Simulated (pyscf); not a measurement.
One addition across a multiple bond or ene-type step on the singlet surface with elements of a group swapped. ωB97M-D3(BJ)/def2-TZVP, kJ/mol, from the separated reactants. Single points on ωB97X-D3(BJ)/def2-SVP structures (PySCF, gas phase).

```tsv
step	barrier	reaction energy	imaginary mode (i cm⁻¹)
`[OH2]` + `[O]=[Hf]([OH])[Cl]` → `[OH][Hf]([OH])([OH])[Cl]`	?	?	1149
`[OH2]` + `[O]=[Zr]([OH])[Cl]` → `[OH][Zr]([OH])([OH])[Cl]`	-93.3	-288.5	1294
```

Some entries are withheld; supply them.


- `[OH2]` + `[O]=[Hf]([OH])[Cl]` → `[OH][Hf]([OH])([OH])[Cl]`, barrier: -125.2
- `[OH2]` + `[O]=[Hf]([OH])[Cl]` → `[OH][Hf]([OH])([OH])[Cl]`, reaction energy: -338.8

Row 1: On the reactant side the descent ends in an adduct with a Hf–O contact, 158.2 kJ/mol under the separated species and 24.0 kJ/mol under the saddle at ωB97X-D3(BJ)/def2-TZVP. Row 2: On the reactant side the descent ends in an adduct with a O–Zr contact, 144.7 kJ/mol under the separated species and 42.0 kJ/mol under the saddle at ωB97X-D3(BJ)/def2-TZVP. Each row is the saddle that its search found. Elements past Kr carry the def2 core potentials, without spin-orbit coupling.
